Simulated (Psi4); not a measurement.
Pair of molecules, SMILES F with SMILES F, pulled apart as rigid monomers along the line of their centres of mass from the B3LYP-D3(BJ)/def2-TZVP minimum (SMILES order as in the coordinates).
Starting geometry (charge 0, multiplicity 1):
| atom | x (Å) | y (Å) | z (Å) |
|---|---|---|---|
| F | -0.0019 | -0.0457 | 0.2412 |
| H | -0.5306 | -0.7020 | -0.1468 |
| F | -0.1421 | -0.3361 | 2.9375 |
| H | 0.0030 | -0.1143 | 2.0442 |

All values below come from SAPT0/jun-cc-pV(D+d)Z (Psi4 1.11).

```tsv
F1···H4 (Å)	electrostatics (kJ/mol)	exchange (kJ/mol)	induction (kJ/mol)	dispersion (kJ/mol)	total
1.62	-43.2	50.2	-16.8	-6.0	-15.8
1.80	…	24.5	-8.8	-3.7	-19.4
2.07	-20.9	8.2	-3.5	-1.8	-18.0
2.52	-11.7	1.3	…	-0.6	-12.0
3.25	-5.8	0.1	-0.2	-0.2	-6.0
```

Fill in the missing entries.


- 1.80, electrostatics (kJ/mol): -31.4
- 2.52, induction (kJ/mol): -0.9
